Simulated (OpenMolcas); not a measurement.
## Correcting a cheap level on fluorocarbon molecules

The dipole moment in D of 6 fluorocarbon molecules: x at B3LYP/6-31G* (Cartesian functions), y as measured (NIST CCCBDB). Shapes, held fixed at every level: PBE0-D4/def2-TZVP. Programs: OpenMolcas 26.06.

| molecule | x (D) | y (D) |
| --- | --- | --- |
| C2H2F2 (vinylidene fluoride) | 0.95 | 1.38 |
| C2HF3 (trifluoroethylene) | 1.11 | 1.40 |
| CHF3 (trifluoromethane) | 1.39 | ? |
| CH2F2 (difluoromethane) | 1.69 | 1.97 |
| C2H4F2 (1,1-difluoroethane) | 1.93 | 2.27 |
| C2H3F3 (1,1,1-trifluoroethane) | 2.01 | 2.32 |

**Question.** Fit y = c + s·x to the known rows and predict y for CHF3.

**Answer.** 
1. Means of the 5 rows: x = 1.5380, y = 1.868.
2. Σ(Δx)² = 0.92848, Σ(Δx·Δy) = 0.87368, so the slope is 0.87368/0.92848 = 0.94098.
3. Intercept: 1.868 − (0.94098) × 1.5380 = 0.421. The largest residual of the fit is 0.065.
4. CHF3: 0.421 + 0.94098 × 1.39 = 1.73 D.

The measured value is 1.65 D, so the prediction is off by +0.08 D, about the largest residual. Uncorrected, B3LYP/6-31G* (Cartesian functions) misses it by -0.26 D, and the other rows by 0.33 on average. The line overshoots: the miss goes from -0.26 to +0.08. Left out in turn, the other rows are missed by 0.08 D on average, so much of the error is systematic among these molecules. The tabulated value of C2HF3 is in doubt (older tables, estimates, or at odds with other calculations) and kept here.

Cost: 31 timed runs behind this needed 1.2 s to 3 min of wall time each (median 4.5 s), on one thread of various Arm Neoverse and Intel Xeon processors. Launch command of the longest: `pymolcas run.input > run.log`. The hosts were shared, so the times are rough.
